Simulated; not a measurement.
A run for the program: U-CCSD(T)/cc-pVTZ on C2H6 (SMILES CC), a point of a bond scan (R = 1.201 Å).

Input:
```yaml
crystal:
  periodic: [false, false, false]
  atoms:
    - {symbol: C, position_ang: [-0.75865626, 0.08123672, -0.01306026]}
    - {symbol: C, position_ang: [0.75865626, -0.08123672, 0.01306026]}
    - {symbol: H, position_ang: [-1.26470684, -0.66919777, -0.80254688]}
    - {symbol: H, position_ang: [-1.04441455, 1.09685832, -0.29417772]}
    - {symbol: H, position_ang: [-1.19697452, -0.12537619, 0.96538764]}
    - {symbol: H, position_ang: [1.04441455, -1.09685832, 0.29417772]}
    - {symbol: H, position_ang: [1.21870224, 0.60097645, 0.73077537]}
    - {symbol: H, position_ang: [1.19697452, 0.12537619, -0.96538764]}
basis:
  gaussian:
    orbitals: cc-pVTZ
correlation: {method: ccsd_t, electrons: outside_noble_gas}
scf: {omitted_lower_state_checks: [cluster_reference]}
magnetization: {spin_polarized: true, initial_magnetization: 0}
```

It printed:

```
WARN dft: RAYON_NUM_THREADS=1 ignored (pool sized by the plan → 1); use --threads N
Functional definition: HF
these checks for a lower state are left out or cut short: cluster_reference
integrals: 0.51 GiB planned
790 factors; integrals over basis functions are off by at most 1.1e-3 eV
mean field: 0.34 GiB planned
mean field evaluation 1: about -2154.7785 eV, gradient 1.8e1 eV
mean field evaluation 2: about -2154.7762 eV, gradient 1.8e1 eV
mean field evaluation 4: about -2156.5534 eV, gradient 1.7e0 eV
mean field evaluation 8: about -2156.5751 eV, gradient 3.0e-4 eV
mean field -2156.57510066 eV, -79.2526731703 hartree, gradient 1.5e-6 eV, S^2 0.000000; 0 other end points of the search recorded, 0 dependent functions left out
2 core orbitals not correlated
reference -2156.57510066 eV, -79.2526731703 hartree; 7, 7 occupied and 135, 135 virtual orbitals, 790 factors
second order -10.08849385 eV of doubles, -0.00000000 eV of singles
coupled cluster: 1.34 GiB planned
cycle   1  -10.65041947 eV  change   -5.6e-1 eV  update   5.8e-2
cycle   2  -10.91263047 eV  change   -2.6e-1 eV  update   1.7e-2
cycle   3  -10.94502107 eV  change   -3.2e-2 eV  update   5.4e-3
cycle   4  -10.94479269 eV  change    2.3e-4 eV  update   1.2e-3
cycle   5  -10.94480647 eV  change   -1.4e-5 eV  update   2.9e-4
cycle   6  -10.94481774 eV  change   -1.1e-5 eV  update   8.2e-5
cycle   7  -10.94482125 eV  change   -3.5e-6 eV  update   2.0e-5
cycle   8  -10.94482595 eV  change   -4.7e-6 eV  update   5.6e-6
perturbative correction -0.37283138 eV, -0.0137013004 hartree
Total energy: -2167.89275799 eV, -79.6685894056 hartree
Checks for a lower state left out: cluster_reference
```

The run converged.

Cost: around 30 core-seconds (rough).
